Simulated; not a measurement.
Equilibrium lattice constant a (Å) of 24 elemental metals, computed with LDA (PAW) and with PBEsol (plane waves, PAW). The set holds measured phases with no doubt noted on the run or the magnetic state but for the caveats below. 20 more of the class have both values but aren't in it, for one of these reasons: built or high-temperature cells, doubts on the run or the magnetic state, unlike cells, values of zero, layered or molecular crystals, cells that aren't cubic. Solids without a value at one level (not run, failed, or a magnetic order lost), or held back for tests, aren't counted.

All rows, in order of the shift (worked out from unrounded values):

| solid | LDA | PBEsol | shift (%) |
|---|---|---|---|
| fcc Ir | 3.811 | 3.830 | +0.51 |
| bcc Mo | 3.111 | 3.130 | +0.58 |
| bcc W | 3.135 | 3.154 | +0.61 |
| fcc Pt | 3.894 | 3.918 | +0.62 |
| fcc Rh | 3.754 | 3.780 | +0.70 |
| bcc Nb | 3.247 | 3.271 | +0.75 |
| fcc Al | 3.982 | 4.014 | +0.79 |
| bcc Ta | 3.253 | 3.281 | +0.85 |
| fcc Au | 4.047 | 4.083 | +0.87 |
| fcc Pd | 3.840 | 3.876 | +0.94 |
| fcc Pb | 4.880 | 4.933 | +1.10 |
| bcc V | 2.926 | 2.959 | +1.11 |
| fcc Ni | 3.423 | 3.463 | +1.16 |
| fcc Cu | 3.518 | 3.563 | +1.29 |
| fcc Ag | 4.001 | 4.054 | +1.32 |
| bcc Fe | 2.750 | 2.788 | +1.35 |
| bcc Li | 3.363 | 3.434 | +2.11 |
| fcc Ca | 5.337 | 5.455 | +2.21 |
| fcc Sr | 5.793 | 5.922 | +2.23 |
| bcc Ba | 4.757 | 4.881 | +2.60 |
| bcc Na | 4.053 | 4.171 | +2.91 |
| bcc K | 5.044 | 5.215 | +3.40 |
| bcc Rb | 5.376 | 5.569 | +3.59 |
| bcc Cs | 5.766 | 6.012 | +4.26 |

The shift from LDA to PBEsol has a median of +1.14 %, and eight in ten lie between +0.61 % and +3.25 %; PBEsol is the larger in 24 of 24.

The program's runs of these crystals have no spin polarisation, but for bcc Fe, fcc Ni.

Density-functional runs with spin start from parallel moments for bcc Fe, parallel moments for fcc Ni.

Spin–orbit coupling is left out, also for the solids with elements from indium on (bcc Ta, fcc Pt, bcc Ba, bcc W, fcc Ir, bcc Cs, fcc Pb, fcc Au); its size isn't shown.

The program's density-functional and Hartree–Fock values are scalar-relativistic unless marked +SOC, with PAW data made under PBE.

The program is a first-principles code.
